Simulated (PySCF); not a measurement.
# quartet H2P at 3 levels

Aim: a comparison of 3 runs (U-wB97X-V/6-31G, RPA/6-31G, FCI/6-31G) of quartet H2P. Input form: a Python script.

Program for the calculation: PySCF 2.14.0.

### 1 The system as given

The species is H2P (3 atoms), typed as a quartet with charge 0. As SMILES of the parent species, `[PH2]`. The shape comes from GFN2-xTB, which is rough for such elements, and wasn't checked as a minimum. That shape belongs to the parent species and isn't relaxed for this state.

Bond lengths: P1–H2 1.392 Å, P1–H3 1.392 Å. Angles: H2–P1–H3 91.4°.

### 2 The energy at U-wB97X-V/6-31G (run 1)

File input.py:

```python
from pyscf import gto, dft

mol = gto.M(
    atom='''
P      0.972207    -0.572115     0.477496
H      0.210723     1.941429     0.325827
H     -1.182931    -1.369333    -0.803323
''',
    unit='bohr',
    basis='6-31g',
    spin=3,
    verbose=4,
    max_memory=1860,
)

myscf = dft.UKS(mol, xc='wb97x-v')
myscf.conv_tol = 1e-10
myscf.nlcgrids.level = 1
myscf.grids.level = 5
myscf.kernel()
if not myscf.converged:
    myscf = myscf.newton().run(myscf.mo_coeff, myscf.mo_occ)

energy = myscf.e_tot
print(f'total energy: {energy:.8f} hartree')
```

Launch:

```sh
$ OMP_NUM_THREADS=1 python input.py
```

What it wrote:

```text
PySCF version 2.14.0

[INPUT] num. atoms = 3
[INPUT] num. electrons = 17
[INPUT] charge = 0
[INPUT] spin (= nelec alpha-beta = 2S) = 3
[INPUT] symmetry False subgroup None
[INPUT] Mole.unit = bohr
[INPUT] Symbol           X                Y                Z      unit          X                Y                Z       unit  Magmom
[INPUT]  1 P      0.514469788697  -0.302750220025   0.252680001505 AA    0.972207000000  -0.572115000000   0.477496000000 Bohr   0.0
[INPUT]  2 H      0.111509809417   1.027359983419   0.172420223102 AA    0.210723000000   1.941429000000   0.325827000000 Bohr   0.0
[INPUT]  3 H     -0.625980127291  -0.724619817761  -0.425100224608 AA   -1.182931000000  -1.369333000000  -0.803323000000 Bohr   0.0

[... 52 lines left out ...]
[... the frontier-level lines of each cycle are left out ...]
[... 5 lines left out ...]
[... 5 lines left out ...]
[... 5 lines left out ...]
[... 5 lines left out ...]
[... 5 lines left out ...]
[... 5 lines left out ...]
[... 1 line left out ...]
cycle= 7 E= -342.129516666697  delta_E= -2.3e-09  |g|= 6.97e-06  |ddm|= 0.000165


cycle= 8 E= -342.129516666806  delta_E= -1.1e-10  |g|= 1.23e-06  |ddm|= 3.33e-05


cycle= 9 E= -342.12951666681  delta_E= -3.87e-12  |g|= 1.89e-07  |ddm|= 6.43e-06


Extra cycle  E= -342.12951666681  delta_E= 3.98e-13  |g|= 1.3e-07  |ddm|= 2.09e-06
converged SCF energy = -342.12951666681  <S^2> = 3.7507055  2S+1 = 4.0003527
total energy: -342.12951667 hartree
```

Wall time 7.2 s (1 thread of Intel Xeon Platinum 8488C (Sapphire Rapids), shared host); peak memory 0.18 GiB.

### 3 A single-point energy at RPA/6-31G (run 2)

File input.py:

```python
from pyscf import gto, scf
from pyscf.gw.urpa import URPA

mol = gto.M(
    atom='''
P      0.972207    -0.572115     0.477496
H      0.210723     1.941429     0.325827
H     -1.182931    -1.369333    -0.803323
''',
    max_memory=1860,
    basis='6-31g',
    spin=3,
    unit='bohr',
    verbose=3,
)

hf = scf.UHF(mol)
hf.conv_tol = 1e-10
hf.kernel()
if not hf.converged:
    hf = hf.newton().run(hf.mo_coeff, hf.mo_occ)

rpa = URPA(hf, frozen=5)
rpa.kernel()
e_exx = hf.e_tot
etot = e_exx + rpa.e_corr
print('E(%s) = %.9f' % ('RPA', etot))
```

Launch:

```sh
$ OMP_NUM_THREADS=1 python input.py
```

What it wrote:

```text
WARN: HOMO 0.130046317285604 >= LUMO -0.325338646645699

converged SCF energy = -341.576119750963  <S^2> = 3.7525023  2S+1 = 4.001251
E(URPA) = -341.641623497256  E_corr = -0.057735304167854  E_hf = -341.583888193088
E(RPA) = -341.633855055
```

Wall time 0.66 s (1 thread of Intel Xeon Platinum 8488C (Sapphire Rapids), shared host); peak memory 0.12 GiB.

### 4 A single-point energy at FCI/6-31G (run 3)

File input.py:

```python
from pyscf import gto, scf, mcscf

molecule = gto.Mole()
molecule.atom = '''
P      0.514470    -0.302750     0.252680
H      0.111510     1.027360     0.172420
H     -0.625980    -0.724620    -0.425100
'''
molecule.verbose = 3
molecule.max_memory = 1860
molecule.basis = '6-31g'
molecule.spin = 3
molecule.charge = 0
molecule.build()

hf = scf.ROHF(molecule)
hf.conv_tol = 1e-10
hf.kernel()
if not hf.converged:
    hf = hf.newton().run(hf.mo_coeff, hf.mo_occ)

cas = mcscf.CASCI(hf, hf.mo_coeff.shape[-1] - 5, (molecule.nelec[0] - 5, molecule.nelec[1] - 5))  # full CI above the frozen core
cas.fix_spin_(ss=3.75)
cas.kernel()
e_final = cas.e_tot
print(f'total energy: {e_final:.8f} hartree')
```

Launch:

```sh
$ OMP_NUM_THREADS=1 python input.py
```

What it wrote:

```text
converged SCF energy = -341.575063260288
CASCI E = -341.629788643985  E(CI) = -11.3616602788966  S^2 = 3.7500000
total energy: -341.62978864 hartree
```

It took 1.1 s on 1 thread of Intel Xeon Platinum 8488C (Sapphire Rapids), shared host; peak memory 0.13 GiB.

### 5 All runs side by side

| run | level | integration grid | nlc grid | frozen core orbitals | energy (Eh) | dipole moment (D) of the reference | HOMO energy (eV) | ⟨S²⟩ | wall time |
| --- | --- | --- | --- | --- | --- | --- | --- | --- | --- |
| 1 | U-wB97X-V/6-31G | 5 | 1 | – | -342.129517 | 0.01 | -3.52 | 3.751 | 7.2 s |
| 2 | RPA/6-31G | – | – | 5 | -341.633855 | 0.33 | -3.77 | 3.753 | 0.66 s |
| 3 | FCI/6-31G | – | – | 5 | -341.629789 | 0.35 | – | – | 1.1 s |

### 6 Summary of results

| quantity | value |
| --- | --- |
| run 3: total energy | -341.62979 Eh |
| run 3: dipole moment (Hartree–Fock density) | 0.35 D |
| run 3: correlation energy (5 core orbitals frozen) | -54.7 mEh |

In words: All runs together took 9 s, the longest 7.2 s.
